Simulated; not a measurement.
System: rock-salt CsF. Method: B3LYP (VWN-RPA form) (PAW).

Numerical settings: plane-wave cutoff 460 eV, 8×8×8 k mesh, Fermi–Dirac smearing 0.01 eV, scalar-relativistic PAW data made under PBE.

The cell is scaled about its equilibrium volume:

```
V (Å³/atom)  P (GPa)  direct gap at Γ (eV)  smallest gap on the k mesh (eV)
-----------  -------  --------------------  -------------------------------
27.474          1.25                 7.921                            7.517
28.197          0.58                 7.781                            7.417
28.630          0.23                 7.701                            7.360
29.643         -0.49                 7.523                            7.230
30.366         -0.91                 7.404                            7.141
```

The fundamental gap (7.32 eV at the equilibrium volume, on the SCF mesh) lies elsewhere than Γ–Γ.

Spin–orbit coupling is not included.
